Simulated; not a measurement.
Input file:

```yaml
crystal:
  periodic: [false, false, false]
  atoms:
    - {symbol: P, position_ang: [0.000000, -0.091686, 0.090358]}
    - {symbol: H, position_ang: [0.000000, 2.224920, -4.106757]}
    - {symbol: H, position_ang: [0.000000, 0.592579, 1.330076]}
basis:
  gaussian: {orbitals: STO-3G}
total_charge: 1
magnetization: {spin_polarized: false, initial_magnetization: 2}
correlation: {method: fic_mrcisd_q_relaxed, electrons: outside_noble_gas, active_space: {window: {electrons: 6, orbitals: 5}}}
```

```sh
$ dft run in.yaml --threads 1 --pin off --events-out ev --progress --plain --max-ram 2393MiB
```

The program prints:

```
111 factors; integrals over basis functions are off by at most 1.4e-5 eV
mean field evaluation 1: about -9182.0600 eV, gradient 5.6e0 eV
mean field evaluation 2: about -9182.0619 eV, gradient 5.6e0 eV
mean field evaluation 4: about -9188.0116 eV, gradient 3.6e0 eV
mean field evaluation 8: about -9181.9566 eV, gradient 7.2e0 eV
mean field evaluation 16: about -9182.0600 eV, gradient 5.6e0 eV
mean field evaluation 32: about -9188.0757 eV, gradient 3.3e-7 eV
mean field evaluation 64: about -9184.4317 eV, gradient 4.0e0 eV
mean field -9188.07567349 eV, -337.6555530995 hartree, gradient 1.3e-6 eV, S^2 2.000000; 5 other end points of the search recorded, 0 dependent functions left out
reference -9188.07567349 eV, -337.6555530995 hartree; 9, 7 occupied and 2, 4 virtual orbitals, 111 factors
state -9188.67757824 eV, -337.6776726910 hartree
contracted CI cycle   1: correlation 0.00000000 eV, 0.0000000000 hartree, residual 2.94e0 eV
contracted CI cycle   2: correlation -0.37940182 eV, -0.0139427596 hartree, residual 5.43e-1 eV
contracted CI cycle   3: correlation -0.39111331 eV, -0.0143731489 hartree, residual 2.49e-1 eV
contracted CI cycle   4: correlation -0.39341945 eV, -0.0144578982 hartree, residual 1.28e-1 eV
contracted CI cycle   5: correlation -0.39405195 eV, -0.0144811420 hartree, residual 6.38e-2 eV
contracted CI cycle   6: correlation -0.39418055 eV, -0.0144858679 hartree, residual 2.37e-2 eV
contracted CI cycle   7: correlation -0.39419635 eV, -0.0144864485 hartree, residual 8.48e-3 eV
contracted CI cycle   8: correlation -0.39419816 eV, -0.0144865152 hartree, residual 1.50e-3 eV
contracted CI cycle   9: correlation -0.39419822 eV, -0.0144865174 hartree, residual 3.20e-4 eV
state -9188.67757824 eV, -337.6776726910 hartree; corrected -9189.07961919 eV, -337.6924474234 hartree
state -9188.47656703 eV, -337.6702856653 hartree
contracted CI cycle   1: correlation 0.00000000 eV, 0.0000000000 hartree, residual 4.43e0 eV
contracted CI cycle   2: correlation -0.58095229 eV, -0.0213496029 hartree, residual 6.41e-1 eV
contracted CI cycle   3: correlation -0.59482578 eV, -0.0218594441 hartree, residual 1.39e-1 eV
contracted CI cycle   4: correlation -0.59531454 eV, -0.0218774058 hartree, residual 6.54e-2 eV
contracted CI cycle   5: correlation -0.59544713 eV, -0.0218822783 hartree, residual 1.47e-2 eV
contracted CI cycle   6: correlation -0.59545436 eV, -0.0218825442 hartree, residual 4.24e-3 eV
contracted CI cycle   7: correlation -0.59545497 eV, -0.0218825667 hartree, residual 6.82e-4 eV
state -9188.47656703 eV, -337.6702856653 hartree; corrected -9189.08345367 eV, -337.6925883380 hartree
state -9188.47656703 eV, -337.6702856653 hartree; corrected -9189.08345367 eV, -337.6925883380 hartree
the orbitals are reached from a further start. From the first start the search ends at -9188.67757478 eV, -337.6776725637 hartree
WARN: the results are in doubt because another end's mean lies 0.201 eV lower, and its corrected mean 0.004 eV higher
Total energy: -9189.08345367 eV, -337.6925883380 hartree
In doubt: another end's mean lies 0.201 eV lower, and its corrected mean 0.004 eV higher
```

Natural occupations: 1.9989 1.9601 1.0000 1.0000 0.0409.

Ran on 1 thread of Arm Neoverse V2, shared host: 0.39 s wall, 0.15 GiB peak host memory.
